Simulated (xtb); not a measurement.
C₃H₉N, triplet, at the geometry of the source list (a higher spin typed on purpose: for a closed-shell molecule this is an excited state); GFN2-xTB with ALPB(dmso) (xtb).

The xtb input:
```
$ xtb mol.xyz --gfn 2 --uhf 2 --alpb dmso --json

# file mol.xyz
13

C     -0.35760000     1.30020000     0.29480000
N     -0.13680000    -0.12320000     0.43870000
C      1.26680000    -0.45270000     0.30920000
C     -0.94200000    -0.87700000    -0.49870000
H     -0.06670000     1.67800000    -0.69890000
H      0.22140000     1.82880000     1.05040000
H     -1.41340000     1.51470000     0.45250000
H      1.67370000    -0.20010000    -0.68350000
H      1.39910000    -1.52030000     0.47740000
H      1.83160000     0.09110000     1.06470000
H     -0.69290000    -0.65480000    -1.54910000
H     -0.79050000    -1.94100000    -0.32350000
H     -1.99270000    -0.64360000    -0.33410000
```

It wrote (shortened):

```
   ID    Z sym.   atoms
    1    6 C      1, 3, 4
    2    7 N      2
    3    1 H      5-13

           -------------------------------------------------
          |                Calculation Setup                |
           -------------------------------------------------

           -------------------------------------------------
          |                 G F N 2 - x T B                 |
           -------------------------------------------------

      * Solvation model:               ALPB
        Solvent                        dmso
        Parameter file                 internal GFN2-xTB/ALPB
        Dielectric constant                4.6680E+01
        Reference state                gsolv [1 M gas/solution]
        Free energy shift                  7.1947E-03 Eh       4.5147E+00 kcal/mol
        Temperature                        2.9815E+02 K
        Density                            1.1000E+00 kg/L
        Solvent mass                       7.8130E+01 g/mol
        Interaction kernel             P16
        Born radius scaling (c1)           1.7927E+00
        Born radii integrator          GBOBC
        Born offset                        0.0000E+00 a0       0.0000E+00 AA
        H-bond correction              true
        Ion screening                  false
        Surface tension                    1.0000E-05 Eh       1.5569E+01 dyn/cm
        Grid points                               230 per atom

          ...................................................
          :                      SETUP                      :
          :.................................................:
          :  # basis functions                  25          :
          :  # atomic orbitals                  25          :
          :  # shells                           17          :
          :  # electrons                        26          :
          :  max. iterations                   250          :
          :  Hamiltonian                  GFN2-xTB          :
          :  restarted?                      false          :
          :  GBSA solvation                   true          :
          :  PC potential                    false          :
          :  electronic temp.          300.0000000     K    :
          :  accuracy                    1.0000000          :
          :  -> integral cutoff          0.2500000E+02      :
          :  -> integral neglect         0.1000000E-07      :
          :  -> SCF convergence          0.1000000E-05 Eh   :
[...]
         :: total energy             -13.514151107344 Eh    ::
[...]
    11   1 H        0.923     0.075     2.030     2.228
    12   1 H        0.925     0.031     2.572     2.508
    13   1 H        0.925     0.031     2.571     2.508

 Mol. C6AA /au·bohr⁶  :       1084.215981
 Mol. C8AA /au·bohr⁸  :      21737.719614
 Mol. α(0) /au        :         49.265566

Wiberg/Mayer (AO) data.
largest (>0.10) Wiberg bond orders for each atom

 ---------------------------------------------------------------------------
     #   Z sym  total        # sym  WBO       # sym  WBO       # sym  WBO
 ---------------------------------------------------------------------------
     1   6 C    3.953 --     7 H    0.976     6 H    0.976     2 N    0.913
                             5 H    0.902
     2   7 N    2.956 --     4 C    0.913     3 C    0.913     1 C    0.913
     3   6 C    3.953 --    10 H    0.976     9 H    0.976     2 N    0.913
                             8 H    0.902
     4   6 C    3.953 --    13 H    0.976    12 H    0.976     2 N    0.913
                            11 H    0.902
     5   1 H    0.988 --     1 C    0.902
     6   1 H    0.999 --     1 C    0.976
     7   1 H    0.999 --     1 C    0.976
     8   1 H    0.988 --     3 C    0.902
     9   1 H    0.999 --     3 C    0.976
    10   1 H    0.999 --     3 C    0.976
    11   1 H    0.988 --     4 C    0.902
    12   1 H    0.999 --     4 C    0.976
    13   1 H    0.999 --     4 C    0.976
 ---------------------------------------------------------------------------

Topologies differ in total number of bonds
Writing topology from bond orders to xtbtopo.mol

molecular dipole:
                 x           y           z       tot (Debye)
 q only:        0.121       0.108      -0.387
   full:        0.131       0.118      -0.422       1.162
molecular quadrupole (traceless):
                xx          xy          yy          xz          yz          zz
 q only:        0.131      -0.037       0.138       0.138       0.124      -0.269
  q+dip:       -0.495       0.149      -0.528      -0.524      -0.473       1.023
   full:       -0.179       0.055      -0.191      -0.190      -0.172       0.371

           -------------------------------------------------
          | TOTAL ENERGY              -13.514151107344 Eh   |
          | GRADIENT NORM               0.389049927051 Eh/α |
          | HOMO-LUMO GAP               1.410998281755 eV   |
           -------------------------------------------------

normal termination of xtb
```
